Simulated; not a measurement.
C$_{4}$HFS (`FC1=C=C=CS1`), relaxed with RKS PBE0-D4/def2-TZVP in the Gaussian-basis code of the program from a PBE-D4/def2-SVP geometry. The force threshold is 0.005 eV/Å; the program also tests the step.

Total charge 0; spin multiplicity 1.

Start:

```xyz
7

F    -1.613   -1.909    0.302
C    -0.902   -0.798    0.127
C    -1.304    0.496   -0.076
C    -0.209    1.178   -0.184
C     1.082    0.771   -0.123
S     0.878   -0.977    0.152
H     2.069    1.238   -0.198
```

| step | energy (eV) | largest force (eV/Å) | largest move (Å) |
| --- | --- | --- | --- |
| 1 | -17702.7115 | 1.500 | 0.000 |
| 2 | -17702.7787 | 0.536 | 0.023 |
| 3 | -17702.7902 | 0.232 | 0.014 |
| 4 | -17702.7933 | 0.245 | 0.013 |
| 5 | -17702.7947 | 0.054 | 0.009 |
| 6 | -17702.7949 | 0.026 | 0.005 |
| 7 | -17702.7949 | 0.013 | 0.003 |
| 8 | -17702.7949 | 0.002 | 0.000 |

End:

```xyz
7

F    -1.594   -1.879    0.297
C    -0.883   -0.775    0.123
C    -1.306    0.495   -0.075
C    -0.200    1.126   -0.176
C     1.080    0.760   -0.121
S     0.860   -0.961    0.149
H     2.042    1.234   -0.197
```

Run time 48 s (2 threads of an Arm Neoverse V1 on a shared host); peak host memory 0.48 GiB.
